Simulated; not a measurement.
Mg2Rh: before and after

All numbers below come from DFT PBE, scalar-relativistic, plane waves, PAW. Settings: cutoff 420 eV, Γ-centred meshes no coarser than 0.19 Å⁻¹ for metals and 0.3 Å⁻¹ for insulators (2π included), Gaussian smearing.

The start was the cubic Laves (C15) type (Fd-3m, No. 227), relaxed within its symmetry. A cell of 6 atoms (1 times the primitive one) was then disturbed at random, relaxed without symmetry and relaxed once more on a fine mesh. For metals, differences of a few meV/atom aren't resolved.

Before:

Space group Fd-3m:1 (No. 227). a = 7.472 Å, b = 7.472 Å, c = 7.472 Å, α = 90.00°, β = 90.00°, γ = 90.00°
```csv
atom,site,symmetry,x,y,z
Mg,16d,.-3m,0.1250,0.6250,0.1250
Rh,8a,-43m,0.5000,0.0000,0.5000
```

After:

Space group R32:H (No. 155). a = 5.148 Å, b = 5.148 Å, c = 13.412 Å, α = 90.00°, β = 90.00°, γ = 120.00°
```tsv
atom	site	symmetry	x	y	z
Mg	9d	.2	0.0000	0.6831	0.0000
Mg	3b	32	0.6667	0.3333	0.8333
Rh	6c	3.	0.0000	0.0000	0.8262
```

Problem. Is this a distortion of the same structure or a reconstruction, and what lowers the energy?

Solution. A reconstruction, from Fd-3m (No. 227) to R32 (No. 155). Each Mg has on average 7.5 Mg contacts in place of 6, longer on average (2.64 → 2.92 Å); each Mg has on average 4.5 Rh contacts in place of 6, shorter on average (3.10 → 2.86 Å); each Rh has on average 3 Rh contacts in place of 4, shorter on average (3.24 → 2.98 Å).

Problem. What does it gain?

Solution. 400 meV/atom, with the volume going from 17.38 to 17.10 Å³/atom. Against the elements the energy goes from 0.22 to -0.18 eV/atom.

Cost: 4 runs of about 13 core-minutes in all, on AMD EPYC 9B14 (Zen 4) (shared hosts).